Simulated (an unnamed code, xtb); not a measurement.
Breaking the B1–H2 bond in BH (multiplicity 1 held). Energies count from the point at 1.233 Å.


Restricted levels (R-, RO-) in cc, def2 and unpolarised 6-31G sets keep to the state of the molecule at rest. U- levels take the lowest unrestricted solution at each point, which mixes spins at long bonds. Full CI gives the lowest state of the spin. Left out are points that failed, MP2 points that dive below the minimum, coupled-cluster points behind a jump of the amplitudes or a sharp parting from full CI or MRCI, small-basis points behind a change of solution, and semi-empirical points at long bonds. Curves can end on different states.

Frozen-core correlation.

Run with the unnamed code with Gaussian orbitals; xtb for the GFN methods.  The GFN methods have no spin term and hold the electronic entropy of 300 K.

Energies in eV.

| R (Å) | GFN2-xTB | U-HF/cc-pVDZ | U-CCSD/cc-pVDZ | R-CCSD(T)/cc-pVDZ | FCI/cc-pVDZ |
|---|---|---|---|---|---|
| 0.986 | 0.58 | 0.97 | 1.10 | 1.11 | 1.11 |
| 1.110 | -0.01 | 0.18 | 0.25 | 0.25 | 0.25 |
| 1.233 | 0.00 | 0.00 | 0.00 | 0.00 | 0.00 |
| 1.356 | 0.26 | 0.15 | 0.08 | 0.07 | 0.07 |
| 1.480 | 0.63 | [?] | 0.32 | 0.32 | 0.32 |
| 1.665 | 1.28 | 1.11 | 0.83 | 0.82 | 0.82 |
| 1.850 | 1.95 | [?] | 1.37 | 1.35 | 1.34 |
| 2.158 | 3.00 | 2.41 | 2.20 | 2.12 | 2.11 |
| 2.466 | 3.87 | 2.63 | 2.82 | 2.68 | 2.67 |
| 2.836 | 4.63 | [?] | 3.22 | 3.06 | 3.08 |
| 3.329 | 5.23 | 2.77 | 3.37 | 3.19 | 3.32 |
| 3.946 | left out | 2.78 | 3.40 | 3.09 | 3.41 |
| 4.932 | left out | 2.78 | 3.41 | 2.95 | 3.43 |

Question: What belongs in the gaps?

Answer: 
- 1.850, U-HF/cc-pVDZ: 1.78
- 1.480, U-HF/cc-pVDZ: 0.48
- 2.836, U-HF/cc-pVDZ: 2.73

Doubts at one or more of the structures used: a spin-contaminated determinant (U-HF/cc-pVDZ, U-CCSD/cc-pVDZ); T1 above 0.05 (U-CCSD/cc-pVDZ, R-CCSD(T)/cc-pVDZ); a restricted determinant that unrestricted orbitals would lower (R-CCSD(T)/cc-pVDZ); other coupled-cluster roots lie near (R-CCSD(T)/cc-pVDZ).
